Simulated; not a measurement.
Input (LC-wPBE/def2-TZVPD):

Input:
```yaml
crystal:
  periodic: [false, false, false]
  atoms:
    - {symbol: N, position_ang: [-0.00157683, -0.00024839, 1.30348651]}
    - {symbol: C, position_ang: [0.00170413, 0.00026845, -1.40872082]}
    - {symbol: C, position_ang: [0.00242832, 1.18429545, 0.66375975]}
    - {symbol: C, position_ang: [-0.00403366, -1.18454834, 0.66330053]}
    - {symbol: C, position_ang: [-0.00242719, -1.20598434, -0.71362886]}
    - {symbol: C, position_ang: [0.00415317, 1.20625623, -0.71316122]}
    - {symbol: H, position_ang: [0.00301286, 0.00047461, -2.49058434]}
    - {symbol: H, position_ang: [0.00410240, 2.07112659, 1.28013971]}
    - {symbol: H, position_ang: [-0.00719860, -2.07161432, 1.27933659]}
    - {symbol: H, position_ang: [-0.00438966, -2.15440561, -1.23046542]}
    - {symbol: H, position_ang: [0.00736564, 2.15487440, -1.22963003]}
    - {symbol: H, position_ang: [-0.00280348, -0.00044162, 2.31750162]}
basis:
  gaussian:
    orbitals: def2-TZVPD
hamiltonian:
  xc: {name: LC-wPBE}
total_charge: 1
output: {forces: true}
```

Output:

```
Functional definition: LC-wPBE
integrals: 0.26 GiB planned
1355 factors; their error is unknown
integrals: 0.30 GiB planned
626 factors; integrals over basis functions are off by at most 1.4e-5 eV
mean field: 2.24 GiB planned
mean field evaluation 1: about -6756.9603 eV, gradient 5.6e1 eV
mean field evaluation 2: about -6760.7986 eV, gradient 3.8e1 eV
mean field evaluation 4: about -6763.6647 eV, gradient 2.3e0 eV
mean field evaluation 8: about -6763.6763 eV, gradient 6.4e-2 eV
mean field evaluation 16: about -6763.6171 eV, gradient 2.1e-4 eV
mean field -6763.61712486 eV, -248.5583447943 hartree, gradient 1.4e-5 eV, S^2 0.000000; 0 other end points of the search recorded, 0 dependent functions left out
the calculation of the forces begins
reference -6763.61712487 eV, -248.5583447946 hartree; 21, 21 occupied and 255, 255 virtual orbitals, 1355 factors
Total energy: -6763.61712487 eV, -248.5583447946 hartree
Atom 0 at    -0.001577    -0.000248     1.303487 Å, force     0.000499     0.000079    -0.412275 eV/Å
Atom 1 at     0.001704     0.000268    -1.408721 Å, force    -0.000601    -0.000095     0.497179 eV/Å
Atom 2 at     0.002428     1.184295     0.663760 Å, force    -0.001100    -0.525519    -0.275678 eV/Å
Atom 3 at    -0.004034    -1.184548     0.663301 Å, force     0.001767     0.525624    -0.275475 eV/Å
Atom 4 at    -0.002427    -1.205984    -0.713629 Å, force     0.000547     0.309242     0.245605 eV/Å
Atom 5 at     0.004153     1.206256    -0.713161 Å, force    -0.001141    -0.309335     0.245485 eV/Å
Atom 6 at     0.003013     0.000475    -2.490584 Å, force     0.000077     0.000012    -0.063399 eV/Å
Atom 7 at     0.004102     2.071127     1.280140 Å, force     0.000121     0.064685     0.046050 eV/Å
Atom 8 at    -0.007199    -2.071614     1.279337 Å, force    -0.000232    -0.064703     0.046025 eV/Å
Atom 9 at    -0.004390    -2.154406    -1.230465 Å, force    -0.000098    -0.048480    -0.028682 eV/Å
Atom 10 at     0.007366     2.154874    -1.229630 Å, force     0.000167     0.048491    -0.028663 eV/Å
Atom 11 at    -0.002803    -0.000442     2.317502 Å, force    -0.000005    -0.000001     0.003827 eV/Å
Dipole moment:    -0.000472    -0.000074     0.390069 e Å
```

It need not be the lowest isomer of its formula.
